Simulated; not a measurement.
Input file:

```yaml
crystal:
  periodic: [false, false, false]
  atoms:
    - {symbol: C, position_ang: [0.000000, -0.483473, 1.429863]}
    - {symbol: Na, position_ang: [0.000000, 0.225851, -0.820151]}
    - {symbol: H, position_ang: [0.000000, 0.609737, 1.668173]}
basis:
  gaussian: {orbitals: cc-pVDZ}
correlation: {method: sc_nevpt2, electrons: valence, active_space: {window: {electrons: 2, orbitals: 6}}}
```

```sh
$ dft run in.yaml --threads 1 --pin off --events-out ev --progress --plain --max-ram 2393MiB
```

Question: Roughly how long does this take on 1 thread of Intel Xeon, shared host, and how much host memory?

Answer: 1.6 s wall and 0.14 GiB.

```
344 factors; integrals over basis functions are off by at most 9.6e-4 eV
mean field evaluation 1: about -5444.6787 eV, gradient 1.2e1 eV
mean field evaluation 2: about -5444.6898 eV, gradient 1.2e1 eV
mean field evaluation 4: about -5445.2713 eV, gradient 1.0e0 eV
mean field evaluation 8: about -5445.2808 eV, gradient 1.7e-3 eV
mean field evaluation 16: about -5444.3241 eV, gradient 2.3e-5 eV
mean field evaluation 32: about -5445.1816 eV, gradient 1.3e0 eV
mean field -5445.28075348 eV, -200.1103767465 hartree, gradient 7.0e-6 eV, S^2 0.000000; 6 other end points of the search recorded, 0 dependent functions left out; unrestricted orbitals would lower it
reference -5445.28075348 eV, -200.1103767465 hartree; 9, 9 occupied and 28, 28 virtual orbitals, 344 factors
state -5446.12048323 eV, -200.1412362457 hartree
state -5446.12048323 eV, -200.1412362457 hartree; corrected -5448.78029584 eV, -200.2389825560 hartree
Total energy: -5448.78029584 eV, -200.2389825560 hartree
```

Natural occupations: 1.8116 0.0986 0.0859 0.0017 0.0013 0.0010.
